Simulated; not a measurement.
Chalcopyrite AgAlSe2, treated with PBE-D4 (PAW).

Settings: plane-wave cutoff 520 eV, 8×8×8 k mesh, Fermi–Dirac smearing 0.01 eV, no spin polarisation, scalar-relativistic PAW data made under PBE.

Shape and atoms are relaxed at each volume.

Pressure at four volumes; x = ln(V/24.216 Å³). One pressure is withheld.

| V (Å³/atom) | x | P (GPa) |
|---|---|---|
| 23.247 | -0.0408 | ? |
| 23.732 | -0.0202 | 1.26 |
| 24.216 | 0.0000 | -0.01 |
| 25.185 | 0.0392 | -2.15 |

Problem. Pass a parabola P(x) through the three rows shown, estimate the bulk modulus and its pressure derivative near zero pressure, and predict the withheld pressure.

Solution. Slopes between the rows: (-0.01 − (1.26))/(0.0000 − (-0.0202)) = -62.87 and (-2.15 − (-0.01))/(0.0392 − (0.0000)) = -54.59 GPa. Their difference over the span 0.0594 is c = 8.28/0.0594 = 139.4 GPa, so P(x) = 1.26 + (-62.87)(x − (-0.0202)) + 139.4 (x − (-0.0202))(x − (0.0000)). At the middle row B = −dP/dx = −[-62.87 + 139.4 × 0.0202] = 60.1 GPa, and B′ = dB/dP = 2c/B = 4.6. At x = -0.0408 the parabola gives 2.67 GPa; the run gives 2.67 GPa. The Birch–Murnaghan fit to the energies at all volumes has B0 = 59.8 GPa and B′ = 4.6.

Note: the bulk modulus comes from volumes at which shape and atoms were relaxed.
